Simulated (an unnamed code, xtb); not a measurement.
PBE-D3(BJ) against B3LYP (VWN5)-D3(BJ) for isobutane (SMILES CC(C)C), multiplicity 1. Each level is taken at its own relaxed geometries (xtb for GFN2-xTB; the unnamed code for the rest; where no basis is named, def2-TZVP; DFT functionals carry a dispersion term only where D3 is named).

The structure compared is the lowest at B3LYP (VWN5)-D3(BJ) among those that both levels reach and that pass the checks made (modes over 15 cm⁻¹, clear bonding, no singlet with degenerate open orbitals and, where defined, T1 under 0.022 for singlets or 0.03 for open shells and <S²> within 0.1 of the pure value). Its geometry at PBE-D3(BJ):

```xyz
14

C     -0.0368     1.3540    -0.5403
C      0.0171     0.1343     0.3835
C      1.2745    -0.6984     0.1199
C     -1.2458    -0.7191     0.2393
H      0.8534     1.9893    -0.4198
H     -0.0820     1.0388    -1.5955
H     -0.9243     1.9722    -0.3386
H      0.0635     0.4993     1.4256
H      2.1881    -0.0983     0.2461
H      1.2712    -1.0889    -0.9108
H      1.3372    -1.5591     0.8024
H     -1.2281    -1.5819     0.9218
H     -2.1527    -0.1347     0.4549
H     -1.3352    -1.1076    -0.7882
```
Charge 0, spin multiplicity 1.

| quantity | GFN2-xTB | PBE-D3(BJ) | B3LYP (VWN5)-D3(BJ) |
|---|---|---|---|
| mean C–C bond (Å) | 1.527 | 1.531 | … |
| mean C–H bond (Å) | 1.089 | 1.101 | … |
| highest mode (cm⁻¹) | 3038 | 3036 | … |
| harmonic zero-point energy (kcal/mol) | 81.92 | 80.14 | … |

Question: Estimate the withheld B3LYP (VWN5)-D3(BJ) values from the levels shown.

Answer: 
- mean C–C bond (Å), B3LYP (VWN5)-D3(BJ): 1.529
- mean C–H bond (Å), B3LYP (VWN5)-D3(BJ): 1.093
- highest mode (cm⁻¹), B3LYP (VWN5)-D3(BJ): 3086
- harmonic zero-point energy (kcal/mol), B3LYP (VWN5)-D3(BJ): 82.26

PBE-D3(BJ) − B3LYP (VWN5)-D3(BJ): mean C–C bond (Å) +0.002; mean C–H bond (Å) +0.008; highest mode (cm⁻¹) -51; harmonic zero-point energy (kcal/mol) -2.12.

The ab initio and DFT runs are restricted. Only some starts were tried; other isomers or loose complexes may lie lower. Modes are matched by rank, not by symmetry. 

B3LYP (VWN5)-D3(BJ) is itself an approximate functional, so these are differences between two approximations. Differences are taken before rounding.
Bonds are judged by distance (1.2 times the sum of covalent radii, 1.32 for bridging hydrogen, 1.5 where pieces are held stiffly; atoms across a flat four-ring of two O, N, S or halogen bridges, and doubly bridged s-block atoms, are not joined).
